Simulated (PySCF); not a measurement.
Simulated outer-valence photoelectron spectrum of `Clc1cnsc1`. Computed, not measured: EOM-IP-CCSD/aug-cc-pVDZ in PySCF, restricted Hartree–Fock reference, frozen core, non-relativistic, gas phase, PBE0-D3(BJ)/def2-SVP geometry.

Each root has a Gaussian of 0.3 eV full width with its one-hole share as area; cross sections and vibrations are left out, and the highest printed point is 100.

(ionisation energy (eV), intensity): (9.0, 1), (9.1, 6), (9.2, 25), (9.3, 54), (9.4, 64), (9.5, 41), (9.6, 14), (9.7, 3), (9.8, 0), (9.9, 0), (10.0, 4), (10.1, 19), (10.2, 47), (10.3, 65), (10.4, 50), (10.5, 31), (10.6, 42), (10.7, 63), (10.8, 55), (10.9, 26), (11.0, 7), (11.1, 1), (11.2, 0), (11.3, 0), (11.4, 0), (11.5, 0), (11.6, 0), (11.7, 3), (11.8, 14), (11.9, 40), (12.0, 64), (12.1, 54), (12.2, 25), (12.3, 7), (12.4, 4), (12.5, 17), (12.6, 49), (12.7, 85), (12.8, 100), (12.9, 85), (13.0, 49), (13.1, 17), (13.2, 3), (13.3, 0), (13.4, 0), (13.5, 0), (13.6, 0), (13.7, 0), (13.8, 0), (13.9, 0), (14.0, 0), (14.1, 1), (14.2, 4), (14.3, 19), (14.4, 46), (14.5, 64), (14.6, 60), (14.7, 61), (14.8, 68), (14.9, 50), (15.0, 21), (15.1, 5), (15.2, 1)

Task: Where are the maxima, and how many lines lie under the curve?

Result: 7 maxima, at 9.4, 10.3, 10.7, 12.0, 12.8, 14.5 and 14.8 eV, from 8 lines. At this width some lines have no maximum of their own.

Task: List the lines with their holes.

Result: 
```
E (eV)  leading hole (HF orbital)  area  Koopmans (eV)
  9.38                       HOMO  0.95           9.69
 10.30                     HOMO-1  0.95          10.61
 10.73                     HOMO-2  0.94          12.32
 12.02                     HOMO-3  0.95          13.28
 12.71                     HOMO-4  0.94          13.81
 12.89                     HOMO-5  0.95          14.05
 14.49                     HOMO-7  0.89          16.16
 14.81                     HOMO-6  0.95          16.16
```

The widest gap, 1.60 eV, lies between 12.89 and 14.49 eV. Only orbitals with −ε under 21 eV, eight at most, were ionised, so the high end of the curve may lack lines.

Timing: the PySCF run behind this (8 atoms in its input) took 9.1 min of wall time on one thread of Arm Neoverse V1, with a peak memory of 3 GiB. The host was shared with other jobs.
